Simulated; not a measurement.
Born–Oppenheimer molecular dynamics of H$_{3}$NOSi (6 atoms, charge 0, multiplicity 1). It starts at the highest image of a converged band. Of that band: Neighbouring images differ by up to 1.3 eV, so the band resolves the path poorly. A vibrational analysis at the climbing image gives one clearly imaginary mode, 1331i cm⁻¹: a first-order saddle point.

Theory: RKS PBE/def2-SVP.

- ensemble: NVE (velocity Verlet)
- time step: 0.5 fs
- steps asked: 200
- starting velocities drawn for: 300 K
- seed: 7783

First frame:

```xyz
6
Properties=species:S:1:pos:R:3
N -1.367 -0.532 -0.280
Si -0.061 0.340 -0.684
O 0.950 0.625 0.836
H -2.074 -0.852 -0.953
H 1.551 0.552 -0.392
H 1.000 -0.133 1.472
```

Q: What does the run give?

A: All steps were run.

```yaml
steps_done: 200
time_covered: 100 fs
mean_temperature_over_the_second_half: 2592 K
spread_of_the_potential_energy_over_the_second_half: 16.6 meV per atom
mean_potential_energy_of_the_second_half_above_the_start: -197.5 meV per atom
```

The conserved energy stayed within 0.52 meV per atom of its start (net change -0.32 meV per atom), so the integration is sound. The system heated up, since it started high on the potential surface and ran downhill. A run of 0.1 ps of so small a system gives no equilibrium averages. The orbitals stay closed-shell, which can raise the energy where a bond breaks towards radicals; this wasn't checked here.

Q: What happens to the structure?

A: The step under study would form O3–H5 and break Si2–H5. These pairs go: O3–H5 1.37 → 0.98 Å, Si2–H5 1.65 → 3.77 Å. In the last frame they stand as after the step (other bonds may differ from the relaxed reactants and products). Also parted: Si2–O3 1.85 → 4.65 Å. It ends as H2O + HNSi. Pairs count as bonded within 1.25 times the sum of covalent radii (0.12 Å more for H–H). This is one draw of velocities; another would differ in detail.

Q: How do temperature and energy run in time?

A: 
```csv
time (fs),T (K),potential energy less start (eV),conserved less start (meV/atom)
0.0,300,0.000,0.00
8.0,1163,-0.446,0.05
16.0,1966,-0.861,0.01
24.0,2146,-0.953,0.18
32.0,2346,-1.057,0.13
40.0,3128,-1.464,-0.29
48.0,3062,-1.429,-0.22
56.0,2271,-1.017,0.34
64.0,2371,-1.072,-0.22
72.0,2803,-1.296,-0.27
80.0,2742,-1.262,0.05
88.0,2462,-1.116,0.22
96.0,2693,-1.237,0.04
```

Time of the run: 3.4 min on 1 thread of Arm Neoverse V2, on a shared host, peak memory 0.11 GiB.
